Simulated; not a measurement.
We consider bcc Ba, described by PBE (plane waves, PAW).

A relaxed, unreconstructed slab of the (111) face has 12 atoms, two equal faces of 43.648 Å² each and an energy of -71392.3277 eV. A bulk cell of 3 atoms with the same orientation and in-plane k mesh has -17848.6177 eV. Energies are extrapolated to zero smearing.

Run with plane-wave cutoff 500 eV, 12×12×1 k mesh (along the axes of the cell as run), Fermi–Dirac smearing 0.1 eV, scalar-relativistic PAW data made under PBE.

Worked out: γ = (E_slab − N E_bulk per atom)/2A = [-71392.3277 − 12 × (-17848.6177/3)]/(2 × 43.648) = 0.0245 eV/Å². With 16.022 J/m² per eV/Å² this is 0.39 J/m², or 1.07 eV per surface cell and face.
